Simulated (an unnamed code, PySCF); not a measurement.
Constitutional and geometric isomers with formula C5H8. Gas-phase values, no solvent. One relaxed conformer stands for each flexible species; it need not be the lowest. Strings in code marks are SMILES.

Quantity: electronic energy of isomers of C5H8 relative to `C=C/C=C/C` (C–C–C–C torsion 180°), in eV.

Level 1: B3LYP-D3(BJ)/def2-TZVP (PySCF)
Level 2: LC-ωPBE/cc-pVTZ // B3LYP-D3(BJ)/def2-TZVP (unnamed code)
Level 3: B3LYP/6-311+G** // B3LYP-D3(BJ)/def2-TZVP (PySCF)
Level 4: M06-2X/6-31G* // B3LYP-D3(BJ)/def2-TZVP (PySCF)

```
species                                                 level 2  level 3  level 4
------------------------------------------------------  -------  -------  -------
`CCC1C=C1` (C–C–C–C torsion 147°)                          1.30     1.74     1.37
`C=CCC=C` (C–C–C–C torsion 117°, C–C–C–C torsion 117°)    0.281    0.346    0.329
`C[C@]12C[C@H]1C2`                                         0.59     1.36     0.71
`C#CCCC`                                                   0.62     0.79     0.67
`C#CC(C)C`                                                 0.61     0.79     0.65
`CC1=C[C@@H]1C`                                            1.04     1.46     1.11
`C=C/C=C\C` (C–C–C–C torsion 180°)                        0.062    0.062    0.057
`C=C=C(C)C`                                                0.44     0.52     0.45
`C=C1C[C@@H]1C`                                            0.55     0.96     0.66
`CC1(C)C=C1`                                               1.22     1.67     1.28
```

### Question
What does level 1 give for each, and how far do the other levels lie from it on average?

### Answer

- `CCC1C=C1` (C–C–C–C torsion 147°): 1.75
- `C=CCC=C` (C–C–C–C torsion 117°, C–C–C–C torsion 117°): 0.343
- `C[C@]12C[C@H]1C2`: 1.36
- `C#CCCC`: 0.83
- `C#CC(C)C`: 0.81
- `CC1=C[C@@H]1C`: 1.48
- `C=C/C=C\C` (C–C–C–C torsion 180°): 0.052
- `C=C=C(C)C`: 0.52
- `C=C1C[C@@H]1C`: 0.95
- `CC1(C)C=C1`: 1.66
Mean absolute difference from level 1, which has limits of its own, over these rows (drawn at random from the members that have all these levels): level 2 0.304 eV, level 3 0.011 eV, level 4 0.247 eV.
